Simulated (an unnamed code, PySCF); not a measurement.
# Smallest direct gap on the k points sampled of zinc-blende AlN (metastable phase) at several levels of theory

No measured gap is used here.

```csv
level (code),value (eV),cell (Å³/atom)
LDA (unnamed code),4.16,10.50
PBE (unnamed code),4.11,10.50
PBEsol (unnamed code),?,10.50
PBE-D3(BJ) (unnamed code),4.16,10.45
rVV10 (unnamed code),4.01,10.73
r²SCAN-D4 (unnamed code),?,10.35
PBE0-D3(BJ) (unnamed code),?,10.18
Hartree–Fock (unnamed code),13.42,10.50
G0W0@PBE0 (PySCF),6.65 ± 0.06,10.50
```

Complete the blanks.


- PBEsol (unnamed code), value (eV): 4.05
- r²SCAN-D4 (unnamed code), value (eV): 4.92
- PBE0-D3(BJ) (unnamed code), value (eV): 6.51

At these levels the smallest gap is indirect and lower: LDA 3.24, PBE 3.32, PBEsol 3.19, PBE-D3(BJ) 3.32, rVV10 3.46, r²SCAN-D4 3.95, PBE0-D3(BJ) 5.31, Hartree–Fock 12.04, G0W0@PBE0 5.83 eV. Computed values are for a static lattice.  A ± on a computed value is a rough bar: the spread of its extrapolation, a floor set from checks against published values, or a statistical error. Values are at the measured cell; PBE-D3(BJ) at the level's own equilibrium cell; rVV10 at the level's own equilibrium cell; r²SCAN-D4 at the level's own relaxed cell; PBE0-D3(BJ) at the level's own equilibrium cell. Cutoffs and k meshes differ between the levels. The unnamed code's density-functional and Hartree–Fock values are scalar-relativistic unless marked +SOC, with PAW data made under PBE.
